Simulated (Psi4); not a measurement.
# SiHCl2 (SMILES Cl[SiH]Cl): USCAN/6-311+G(d,p) (sweep point 7)

Aim: the vertical ionisation energy of SiHCl2 at USCAN/6-311+G** (sweep point 7), from 2 runs. 

The calculation is run with Psi4 1.11.

4 further runs of the same task are left out: 4 set aside as unsound or not needed.

**1. The system as given**

SiHCl2: 4 atoms, total charge 0, spin state doublet. As SMILES, `Cl[SiH]Cl`. The coordinates come from a PBE0-D4/def2-TZVP relaxation.

Bond lengths: Cl1–Si2 2.047 Å, Si2–Cl3 2.047 Å, Si2–H4 1.488 Å. Angles: Cl1–Si2–Cl3 110.2°, Cl1–Si2–H4 108.0°, Cl3–Si2–H4 108.0°.

**2. A single-point energy at USCAN/6-311+G(d,p) (sweep point 7)**

calc.py

```python
import psi4

psi4.set_memory('1600 MB')
psi4.set_num_threads(1)
psi4.set_output_file('run.log', False)

mol = psi4.geometry("""
0 2
Cl    -3.11162304     0.33599330     1.68072242
Si     0.35451262    -0.78272456     0.37794522
Cl     0.47413228    -0.53157996    -3.48030860
H      2.28316710     0.97831121     1.42182994
units bohr
symmetry c1
""")

psi4.set_options({
    'reference': 'uks',
    'puream': True,
    'scf_type': 'pk',
    'dft_radial_points': 99,
    'dft_spherical_points': 590,
    'd_convergence': 1e-10,
    'e_convergence': 1e-10,
    'maxiter': 150,
})

energy_value = psi4.energy("scan/6-311+G**")
print(f'total energy {energy_value:.8f} hartree = {energy_value * 27.211386:.5f} eV')
```

Command:

```console
python calc.py
```

run.log:

```text
[...]
  Running in c1 symmetry.
[...]
  Nuclear repulsion =  179.837223329013995
[...]
  Multiplicity = 2
[...]
  Nalpha       = 25
  Nbeta        = 24
[...]
    Number of basis functions: 96
[...]
   @UKS iter   1: -1210.59480714512347   -7.74288e-02   4.47544e-03 ADIIS/DIIS
[...]
   @UKS iter  16: -1210.65476843213764    2.27374e-13   8.02876e-11 DIIS
[...]
   @S^2 Observed:                7.522659039E-01
[...]
    Orbital Energies [Eh]
    ---------------------
    Alpha Occupied:
       1A   -101.263144     2A   -101.263137     3A    -65.918224
       4A     -9.391686     5A     -9.391677     6A     -7.137079
       7A     -7.137072     8A     -7.130826     9A     -7.130819
      10A     -7.130034    11A     -7.130027    12A     -5.284837
      13A     -3.630034    14A     -3.629530    15A     -3.626196
      16A     -0.829141    17A     -0.805442    18A     -0.520708
      19A     -0.405626    20A     -0.399494    21A     -0.359998
      22A     -0.325719    23A     -0.324505    24A     -0.315533
      25A     -0.225336
    Alpha Virtual:
[...]
  @UKS Final Energy: -1210.65476843213764
   => Energetics <=
    Nuclear Repulsion Energy =            179.8372233290139945
    One-Electron Energy =               -2030.6191848798548563
    Two-Electron Energy =                 718.0433288222677675
    DFT Exchange-Correlation Energy =     -77.9161357035646205
    Empirical Dispersion Energy =           0.0000000000000000
    VV10 Nonlocal Energy =                  0.0000000000000000
    Total Energy =                      -1210.6547684321376437
[...]
 Multipole Moments:
 ------------------------------------------------------------------------------------
     Multipole            Electronic (a.u.)      Nuclear  (a.u.)        Total (a.u.)
 ------------------------------------------------------------------------------------
 L = 1.  Multiply by 2.5417464519 to convert [e a0] to [Debye]
 Dipole X            :         -1.6117060            2.0413581            0.4296520
 Dipole Y            :         -0.5695385            0.4416522           -0.1278864
 Dipole Z            :         -1.0239119            1.3440506            0.3201387
 Magnitude           :                                                    0.5508580
[...]
```

Standard output:

```text
total energy -1210.65476843 hartree = -32943.59422 eV
```

Run time: 26 s. Hardware: 1 thread of AMD EPYC 9R45 (Zen 5), shared host; peak memory 0.75 GiB.

**3. The singlet cation at the same level**

cl2hsi.py

```python
import psi4

psi4.set_memory('1600 MB')
psi4.set_num_threads(1)
psi4.core.set_output_file('psi4.out', False)

mol = psi4.geometry("""
1 1
Cl    -3.11162304     0.33599330     1.68072242
Si     0.35451262    -0.78272456     0.37794522
Cl     0.47413228    -0.53157996    -3.48030860
H      2.28316710     0.97831121     1.42182994
units bohr
symmetry c1
""")

psi4.set_options({
    'basis': '6-311+G**',
    'reference': 'rks',
    'puream': True,
    'scf_type': 'pk',
    'dft_radial_points': 99,
    'dft_spherical_points': 590,
    'd_convergence': 1e-10,
    'e_convergence': 1e-10,
})

result = psi4.energy('SCAN', molecule=mol)
print(f'SCAN energy: {result:.10f} Eh')
```

Command:

```console
python cl2hsi.py
```

psi4.out:

```text
[...]
  Running in c1 symmetry.
[...]
  Nuclear repulsion =  179.837223329013995
[...]
  Multiplicity = 1
[...]
  Nalpha       = 24
  Nbeta        = 24
[...]
    Number of basis functions: 96
[...]
   @RKS iter   1: -1210.27735957820209    2.40019e-01   3.75563e-03 DIIS/ADIIS
[...]
   @RKS iter  14: -1210.31779992567863    6.82121e-13   6.22877e-11 DIIS
[...]
    Orbital Energies [Eh]
    ---------------------
    Doubly Occupied:
       1A   -101.505856     2A   -101.505850     3A    -66.208180
       4A     -9.631584     5A     -9.631577     6A     -7.377916
       7A     -7.377910     8A     -7.371247     9A     -7.371241
      10A     -7.368739    11A     -7.368732    12A     -5.569458
      13A     -3.916488    14A     -3.911748    15A     -3.908763
      16A     -1.059082    17A     -1.033580    18A     -0.753836
      19A     -0.633143    20A     -0.630709    21A     -0.580539
      22A     -0.546203    23A     -0.544338    24A     -0.532800
[...]
  @RKS Final Energy: -1210.31779992567863
   => Energetics <=
    Nuclear Repulsion Energy =            179.8372233290139945
    One-Electron Energy =               -2018.5895972229559447
    Two-Electron Energy =                 705.9995362499622615
    DFT Exchange-Correlation Energy =     -77.5649622816990529
    Empirical Dispersion Energy =           0.0000000000000000
    VV10 Nonlocal Energy =                  0.0000000000000000
    Total Energy =                      -1210.3177999256786279
[...]
 Multipole Moments:
 ------------------------------------------------------------------------------------
     Multipole            Electronic (a.u.)      Nuclear  (a.u.)        Total (a.u.)
 ------------------------------------------------------------------------------------
 L = 1.  Multiply by 2.5417464519 to convert [e a0] to [Debye]
 Dipole X            :         -0.9874704            2.0413581            1.0538877
 Dipole Y            :         -0.9332474            0.4416522           -0.4915952
 Dipole Z            :         -0.5290864            1.3440506            0.8149642
 Magnitude           :                                                    1.4200394
[...]
```

Standard output:

```text
SCAN energy: -1210.3177999257 Eh
```

Wall time 14 s (1 thread of AMD EPYC 9R45 (Zen 5), shared host); peak memory 0.75 GiB.

**4. What came out**

At USCAN/6-311+G** (sweep point 7):

| quantity | value |
| --- | --- |
| doublet SiHCl2: total energy | -1210.65477 Eh |
| doublet SiHCl2: dipole moment | 1.40 D |
| doublet SiHCl2: HOMO energy (highest over α and β) | -6.13 eV |
| doublet SiHCl2: LUMO energy (lowest over α and β) | -3.78 eV |
| doublet SiHCl2: ⟨S²⟩ | 0.752 |
| singlet cation: total energy | -1210.31780 Eh |
| singlet cation: HOMO energy | -14.50 eV |
| singlet cation: LUMO energy | -11.92 eV |
| singlet cation: HOMO–LUMO gap | 2.58 eV |
| vertical ionisation energy (to the singlet cation) | 9.169 eV |

Removing an electron at fixed nuclei costs 9.17 eV (885 kJ/mol). Only the singlet of the ionised species was computed; a triplet could lie lower.
